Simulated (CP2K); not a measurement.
# CF3 (trifluoromethyl radical) at UPBE0/def2-SVPD

Aim: the vertical ionisation energy of CF3 (trifluoromethyl radical) at UPBE0/def2-SVPD, from 2 runs. 

The calculation is run with CP2K 2026.2.

## Step 1: The system as given

CF3 has 4 atoms, charge 0, and is taken as a doublet. As SMILES, `F[C](F)F`. The coordinates come from a PBE0-D4/def2-TZVP relaxation.

Bond lengths: F1–C2 1.313 Å, C2–F3 1.313 Å, C2–F4 1.313 Å. Angles: F1–C2–F3 111.4°, F1–C2–F4 111.4°, F3–C2–F4 111.4°.

## Step 2: The energy at UPBE0/def2-SVPD

Input file qs.inp:

```
&GLOBAL
  PROJECT qs
  RUN_TYPE ENERGY
  PRINT_LEVEL MEDIUM
&END GLOBAL

&FORCE_EVAL
  METHOD QUICKSTEP
  &DFT
    BASIS_SET_FILE_NAME ./def2_svpd.basis
    POTENTIAL_FILE_NAME POTENTIAL
    CHARGE 0
    MULTIPLICITY 2
    LSD T
    &QS
      METHOD GAPW
      EPS_DEFAULT 1.0E-10
    &END QS
    &MGRID
      CUTOFF 280
      REL_CUTOFF 50
      NGRIDS 4
    &END MGRID
    &POISSON
      PERIODIC NONE
      POISSON_SOLVER MULTIPOLE
    &END POISSON
    &SCF
      SCF_GUESS ATOMIC
      EPS_SCF 1.0E-06
      MAX_SCF 30
      &OT ON
        MINIMIZER DIIS
        PRECONDITIONER FULL_ALL
      &END OT
      &OUTER_SCF
        EPS_SCF 1.0E-06
        MAX_SCF 5
      &END OUTER_SCF
    &END SCF
    &XC
      &XC_FUNCTIONAL
        &HYB_GGA_XC_PBEH
        &END HYB_GGA_XC_PBEH
      &END XC_FUNCTIONAL
      &HF
        FRACTION 0.25
        &SCREENING
          EPS_SCHWARZ 1.0E-10
          SCREEN_ON_INITIAL_P F
        &END SCREENING
        &INTERACTION_POTENTIAL
          POTENTIAL_TYPE COULOMB
        &END INTERACTION_POTENTIAL
        &MEMORY
          MAX_MEMORY 1050
        &END MEMORY
      &END HF
    &END XC
    &PRINT
      &MOMENTS
        PERIODIC F
        REFERENCE COM
        MAX_MOMENT 1
      &END MOMENTS
      &MO_CUBES
        NLUMO 5
        NHOMO -1
        WRITE_CUBE F
      &END MO_CUBES
      &LOWDIN ON
      &END LOWDIN
      &HIRSHFELD OFF
      &END HIRSHFELD
    &END PRINT
  &END DFT
  &SUBSYS
    &CELL
      ABC [angstrom] 10.5 10.7 9.2
      PERIODIC NONE
    &END CELL
    &COORD
      F     -1.227500     0.024900     0.265400
      C     -0.039500    -0.059500    -0.286700
      F      0.658900    -1.044900     0.227300
      F      0.608100     1.079500    -0.205900
    &END COORD
    &TOPOLOGY
      &CENTER_COORDINATES
      &END CENTER_COORDINATES
    &END TOPOLOGY
    &KIND F
      BASIS_SET def2-SVPD
      POTENTIAL ALL
      LEBEDEV_GRID 194
      RADIAL_GRID 100
    &END KIND
    &KIND C
      BASIS_SET def2-SVPD
      POTENTIAL ALL
      LEBEDEV_GRID 194
      RADIAL_GRID 100
    &END KIND
  &END SUBSYS
&END FORCE_EVAL
```

On the command line:

```console
OMP_NUM_THREADS=1 cp2k.psmp qs.inp > qs.out
```

What it wrote:

```text
CP2K| version string:                                       CP2K version 2026.2
[...]
 GLOBAL| Method name                                                        CP2K
[...]
 GLOBAL| Run type                                                         ENERGY
[...]
 DFT| Spin unrestricted (spin-polarized) Kohn-Sham calculation               UKS
 DFT| Multiplicity                                                             2
[...]
 DFT| Charge                                                                   0
[...]
 FUNCTIONAL| HYB_GGA_XC_PBEH:
[...]
 QS| Method:                                                                GAPW
[...]
 QS| Density cutoff [a.u.]:                                                140.0
[...]
 QS| Relative density cutoff [a.u.]:                                        25.0
[...]
                             - Atoms:                                          4
[...]
                             - Spherical basis functions:                     89
[...]
 Number of electrons:                                                         17
[...]
     1 OT DIIS     0.15E+00    9.0     0.28852569      -310.7010702281 -3.11E+02
[...]
    10 OT DIIS     0.15E+00    4.7     0.00000060      -337.0052680909 -2.36E-09
  *** SCF run converged in    10 steps ***
[...]
  Overlap energy of the core charge distribution:               0.00000010947164
  Self energy of the core charge distribution:               -342.80291567344574
  Core Hamiltonian energy:                                    -21.34380429229085
  Hartree energy:                                              44.91377483883374
  Exchange-correlation energy:                                 -9.32235852947513
  Hartree-Fock Exchange energy:                                -8.81101638235671
[...]
                     Mulliken Population Analysis
 #  Atom  Element  Kind  Atomic population (alpha,beta) Net charge  Spin moment
       1     F        1         4.694711     4.671611    -0.366322     0.023100
       2     C        2         2.915942     1.985237     1.098821     0.930704
       3     F        1         4.694649     4.671549    -0.366198     0.023100
       4     F        1         4.694698     4.671603    -0.366301     0.023096
 # Total charge and spin       17.000000    16.000000    -0.000000     1.000000
[...]
  Dipole moment [Debye]
    X= -0.4368360E-01 Y= -0.6671846E-01 Z= -0.3153494E+00  Total=      0.3252766
[...]
 WARNING : did not converge in ot_eigensolver
 number of iterations          299  exceeded maximum
 current gradient / target gradient   4.8813810865746377E-004  /    1.0000000000000001E-005
[...]
 WARNING : did not converge in ot_eigensolver
 number of iterations          299  exceeded maximum
 current gradient / target gradient   5.4268350031022757E-004  /    1.0000000000000001E-005
[...]
 HOMO - LUMO gap [eV] :   10.173433
 ENERGY| Total FORCE_EVAL ( QS ) energy [hartree]           -337.005268090853065
[...]
```

It took 3.5 min on 1 thread of AMD EPYC, shared host; peak memory 0.78 GiB.

## Step 3: The singlet cation, same level

Input file molecule.inp:

```
&GLOBAL
    PROJECT_NAME molecule
    RUN_TYPE ENERGY
    PRINT_LEVEL MEDIUM
&END GLOBAL
&FORCE_EVAL
    METHOD QUICKSTEP
    &DFT
        BASIS_SET_FILE_NAME ./def2_svpd.basis
        POTENTIAL_FILE_NAME POTENTIAL
        CHARGE 1
        MULTIPLICITY 1
        &QS
            METHOD GAPW
            EPS_DEFAULT 1.0E-10
        &END QS
        &MGRID
            CUTOFF 280
            REL_CUTOFF 50
            NGRIDS 4
        &END MGRID
        &POISSON
            PERIODIC NONE
            POISSON_SOLVER MULTIPOLE
        &END POISSON
        &SCF
            SCF_GUESS ATOMIC
            EPS_SCF 1.0E-07
            MAX_SCF 150
            ADDED_MOS 3
            &DIAGONALIZATION
                ALGORITHM STANDARD
            &END DIAGONALIZATION
            &MIXING
                METHOD DIRECT_P_MIXING
                ALPHA 0.4
            &END MIXING
        &END SCF
        &XC
            &XC_FUNCTIONAL
                &HYB_GGA_XC_PBEH
                &END HYB_GGA_XC_PBEH
            &END XC_FUNCTIONAL
            &HF
                FRACTION 0.25
                &SCREENING
                    EPS_SCHWARZ 1.0E-10
                    SCREEN_ON_INITIAL_P F
                &END SCREENING
                &INTERACTION_POTENTIAL
                    POTENTIAL_TYPE COULOMB
                &END INTERACTION_POTENTIAL
                &MEMORY
                    MAX_MEMORY 1050
                &END MEMORY
            &END HF
        &END XC
        &PRINT
            &MOMENTS
                PERIODIC F
                REFERENCE COM
                MAX_MOMENT 1
            &END MOMENTS
            &MO ON
                ENERGIES T
                OCCUPATION_NUMBERS T
                NDIGITS 6
                &EACH
                    QS_SCF 0
                &END EACH
                ADD_LAST NUMERIC
            &END MO
            &LOWDIN ON
            &END LOWDIN
            &HIRSHFELD OFF
            &END HIRSHFELD
        &END PRINT
    &END DFT
    &SUBSYS
        &CELL
            ABC [angstrom] 10.5 10.7 9.2
            PERIODIC NONE
        &END CELL
        &COORD
            SCALED T
            F    0.41017143   0.50071028   0.53000543
            C    0.52331429   0.49282243   0.46999457
            F    0.58982857   0.40072897   0.52586413
            F    0.58499048   0.59927103   0.47877717
        &END COORD
        &KIND F
            BASIS_SET def2-SVPD
            POTENTIAL ALL
            LEBEDEV_GRID 194
            RADIAL_GRID 100
        &END KIND
        &KIND C
            BASIS_SET def2-SVPD
            POTENTIAL ALL
            LEBEDEV_GRID 194
            RADIAL_GRID 100
        &END KIND
    &END SUBSYS
&END FORCE_EVAL
```

On the command line:

```console
OMP_NUM_THREADS=1 cp2k.psmp -i molecule.inp > molecule.out 2>&1
```

What it wrote:

```text
CP2K| version string:                                       CP2K version 2026.2
[...]
 GLOBAL| Method name                                                        CP2K
[...]
 GLOBAL| Run type                                                         ENERGY
[...]
 DFT| Spin restricted Kohn-Sham (RKS) calculation                            RKS
 DFT| Multiplicity                                                             1
[...]
 DFT| Charge                                                                   1
[...]
 FUNCTIONAL| HYB_GGA_XC_PBEH:
[...]
 QS| Method:                                                                GAPW
[...]
 QS| Density cutoff [a.u.]:                                                140.0
[...]
 QS| Relative density cutoff [a.u.]:                                        25.0
[...]
                             - Atoms:                                          4
[...]
                             - Spherical basis functions:                     89
[...]
 Number of electrons:                                                         32
[...]
     1 P_Mix/Diag. 0.40E+00    6.7     0.62692282      -331.6697372829 -3.32E+02
[...]
    16 DIIS/Diag.  0.16E-07    2.7     3.1606E-09      -336.5917359545 -7.39E-13
  *** SCF run converged in    16 steps ***
[...]
  Overlap energy of the core charge distribution:               0.00000010947168
  Self energy of the core charge distribution:               -342.80291567344574
  Core Hamiltonian energy:                                    -22.31003629064847
  Hartree energy:                                              45.86382128158075
  Exchange-correlation energy:                                 -9.01740499920755
  Hartree-Fock Exchange energy:                                -8.68027020688727
[...]
                     Mulliken Population Analysis
 #  Atom  Element  Kind  Atomic population                           Net charge
       1     F        1          9.191806                             -0.191806
       2     C        2          4.425023                              1.574977
       3     F        1          9.191728                             -0.191728
       4     F        1          9.191443                             -0.191443
 # Total charge                             32.000000                  1.000000
[...]
  Dipole moment [Debye]
    X= -0.2041572E+00 Y= -0.3064514E+00 Z= -0.1477669E+01  Total=      1.5228582
 ENERGY| Total FORCE_EVAL ( QS ) energy [hartree]           -336.591735954537739
[...]
```

Run time: 52 s. Hardware: 1 thread of AMD EPYC, shared host; peak memory 0.66 GiB.

## Step 4: Outcome

At UPBE0/def2-SVPD:

```
                                          quantity          value
                         doublet CF3: total energy  -337.00527 Eh
                        doublet CF3: dipole moment         0.33 D
   doublet CF3: HOMO energy (highest over α and β)       -8.08 eV
    doublet CF3: LUMO energy (lowest over α and β)       -2.47 eV
                                 doublet CF3: ⟨S²⟩          0.752
                      singlet cation: total energy  -336.59174 Eh
                       singlet cation: HOMO energy      -21.52 eV
                       singlet cation: LUMO energy      -14.24 eV
                     singlet cation: HOMO–LUMO gap        7.28 eV
vertical ionisation energy (to the singlet cation)      11.253 eV
```

What this shows: The vertical ionisation energy comes to 11.25 eV (259 kcal/mol). 
